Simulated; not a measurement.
System: C6H12, net charge 0, singlet state. SMILES: CC/C=C\CC
Coordinates optimised at B3LYP-D3(BJ)/def2-TZVP:
```xyz
18

C      2.7611    -0.2245    -0.0421
C      1.4339     0.0940    -0.7403
C      0.5363     0.9440     0.1078
C     -0.6451     0.6169     0.6274
C     -1.3936    -0.6722     0.4680
C     -2.7115    -0.4876    -0.2933
H      2.5900    -0.8024     0.8679
H      3.4212    -0.8000    -0.6940
H      3.2843     0.6915     0.2411
H      1.6457     0.6272    -1.6736
H      0.9373    -0.8349    -1.0236
H      0.9251     1.9351     0.3297
H     -1.1553     1.3679     1.2260
H     -1.6143    -1.0770     1.4618
H     -0.7802    -1.4188    -0.0380
H     -3.3498     0.2478     0.2014
H     -2.5248    -0.1337    -1.3088
H     -3.2660    -1.4260    -0.3546
```
Charge 0, spin multiplicity 1.


Property: enthalpy of formation at 298 K (from the atomisation energy, B3LYP-D3(BJ)/def2-TZVP harmonic zero-point and thermal terms from the program, and the atoms' enthalpies of formation in the G2/97 table; no spin-orbit terms, and no core term in the frozen-core levels), in kJ/mol. Valence correlation only, unless marked. Open shells are spin-unrestricted. Spin-orbit coupling is left out. No relativistic terms. The coupled-cluster limit lacks core correlation, which all-electron functionals hold. CBS(X,Y): correlation extrapolated as X^-3; Hartree-Fock from the larger set.

```
level                                program  enthalpy of formation at 298 K (kJ/mol)  minus last row
----------------------------  --------------  ---------------------------------------  --------------
BLYP-D3(BJ)/def2-TZVPD       unnamed + dftd3                                     -2.3            24.9
B3LYP-D3(BJ)/def2-TZVPD      unnamed + dftd3                                    -50.0           -22.8
r2SCAN0-D4/def2-TZVPD        unnamed + dftd4                                     16.2            43.4
PBE-QIDH/def2-TZVPD                  unnamed                                     -5.7            21.5
RI-MP2/aug-cc-pVQZ                   unnamed                                    -50.8           -23.6
SCS-MP2/STO-3G                       unnamed                                   -346.5          -319.3
CCSD/STO-3G                          unnamed                                   -396.2          -369.0
CCSD/cc-pVDZ                         unnamed                                    501.1           528.3
CCSD(T)/6-31G*                       unnamed                                    541.9           569.1
CCSD(T)/CBS(cc-pVTZ,cc-pVQZ)         unnamed                                    -27.2             0.0
```
